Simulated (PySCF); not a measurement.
formaldehyde (CH2O), SMILES C=O. Atoms are numbered in the order given.

```xyz
4

C      0.0000     0.0000    -0.5246
O      0.0000     0.0000     0.6712
H      0.0000     0.9404    -1.1112
H      0.0000    -0.9404    -1.1112
```

Geometry optimised at PBE0-D3(BJ)/def2-TZVPD.

Method: PBE/def2-TZVPD (PySCF).

Mulliken values depend strongly on the basis, most of all with diffuse functions as here. ESP charges are fitted to the potential on shells at 1.4 to 2.0 van der Waals radii. Atomic charges (e):

```
atom  ESP fit  meta-Löwdin  Mulliken    IAO
----  -------  -----------  --------  -----
C1          …         0.16     -0.15   0.12
O2          …        -0.32     -0.29  -0.34
H3          …         0.08      0.22   0.11
H4          …         0.08      0.22   0.11
```

**Question.** Complete the blanks. (An estimate is asked for; the answer gives what the named calculation found.)

**Answer.** 
- C1, ESP fit: 0.35
- O2, ESP fit: -0.38
- H3, ESP fit: 0.01
- H4, ESP fit: 0.01
